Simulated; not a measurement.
The volume per atom in a series of structures.

Cell A: AlOF (P1), 9 atoms in the cell; this is a structure built by hand that this text hasn't matched to a measured one, k-point mesh 8×8×6 on the run's own vectors.
```xyz
9
Lattice="5.2088 0.0103 -0.0448 2.6094 4.8293 0.0335 -0.0458 0.0766 5.7561" Properties=species:S:1:pos:R:3 pbc="T T T"
Al     6.5156     2.2957     1.1760
Al     3.7249     2.5771     4.6490
Al     5.3960     4.8661     2.7577
O      1.8392     0.6995     1.4457
F      2.3738     3.0368     5.6813
O      3.5527     1.2230     3.7079
F      5.0480     2.2928     0.0975
F      4.1422     4.1047     3.9450
O      6.2927     3.4471     2.3861
```

Cell B: AlOF (Amm2), 12 atoms in the cell; this is a cell whose start was taken from, or built on, an entry of a structure database, and that this text hasn't matched to a measured one, k-point mesh 8×8×6 on the run's own vectors.
```yaml
crystal:
  lattice:
    - [0.00000, 3.08584, 3.15198]
    - [0.00000, -3.08584, 3.15198]
    - [5.90478, 0.00000, 0.00000]
  atoms:
    - { symbol: Al, position: [0.48034, 0.48034, 0.00000] }
    - { symbol: Al, position: [0.01746, 0.01746, 0.72473] }
    - { symbol: F, position: [0.70674, 0.70674, 0.77918] }
    - { symbol: O, position: [0.30389, 0.30389, 0.76268] }
    - { symbol: F, position: [0.81049, 0.19597, 0.00000] }
    - { symbol: F, position: [0.19597, 0.81049, 0.00000] }
    - { symbol: Al, position: [0.45295, 0.45295, 0.50000] }
    - { symbol: Al, position: [0.01746, 0.01746, 0.27527] }
    - { symbol: F, position: [0.70674, 0.70674, 0.22082] }
    - { symbol: O, position: [0.30389, 0.30389, 0.23732] }
    - { symbol: O, position: [0.79760, 0.20646, 0.50000] }
    - { symbol: O, position: [0.20646, 0.79760, 0.50000] }
```

Computed with an electronic-structure code (plane waves, PAW), the program's default PAW set. Each column's cells are at rest at that level. The structures are the rest points that the relaxations reached, not proven lowest. The meshes named are those of the closing points.

Values (Å³):

```json
[
 {"system": "A", "PBE": "16.07", "r2SCAN (own geometry)": "13.27"},
 {"system": "B", "PBE": "9.57", "r2SCAN (own geometry)": "9.22"}
]
```

With PBE the value of A exceeds that of B by 6.5 Å³. With r2SCAN (own geometry) the value of A exceeds that of B by 4.05 Å³.

The program is an electronic-structure code.
